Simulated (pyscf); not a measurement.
**Routes from F–CH(F)–O–Si(F)(F)–F**

Candidate steps break at most two bonds and form at most two. Each was searched with GFN2-xTB (tblite) first. PySCF, gas phase, ωB97X-D3(BJ)/def2-SVP geometries. Energies: ωB97M-D3(BJ)/def2-TZVP, kcal/mol, from the reactant's lowest minimum found, singlet surface; ΔG‡ with ideal gas, 1 atm, RRHO with modes under 100 cm⁻¹ raised to 100, one conformer, R ln 2 for chiral ones without a mode under 150 cm⁻¹.

```tsv
products	type	ΔE‡	ΔE	ΔG‡ 298 K	ΔG‡ 900 K	ν‡ (cm⁻¹)
O=CH–F + F–Si(F)(F)–F	elimination	27.6	-4.1	26.7	28.3	304i
F–C:–O–Si(F)(F)–F [singlet] + HF	1,1-elimination	71.1	+57.9	66.3	64.6	1290i
O=C(F)–F + F–SiH(F)–F	elimination	73.7	+37.7	71.1	72.6	611i
HO–Si(F)(F)–F + F–C:–F [singlet]	1,1-elimination	75.9	+54.9	71.2	69.2	1247i
```

Row 2: On the product side the descent ends in a bound adduct (not fully relaxed), 8.8 kcal/mol under the separated species and 21.1 kcal/mol under the saddle at ωB97X-D3(BJ)/def2-TZVP. Row 3: On the reactant side the descent ends in a point that may be a rotor saddle (no frequency run), 1.3 kcal/mol over the lowest minimum found and 73.1 kcal/mol under the saddle at ωB97X-D3(BJ)/def2-TZVP. Row 4: On the product side the descent ends in a complex (not fully relaxed), 5.5 kcal/mol under the separated species and 25.6 kcal/mol under the saddle at ωB97X-D3(BJ)/def2-TZVP. 

Plain bond fissions and candidates not yet searched are not listed, and one of them may be faster. Each barrier is that of the saddle found; lower ones may exist.
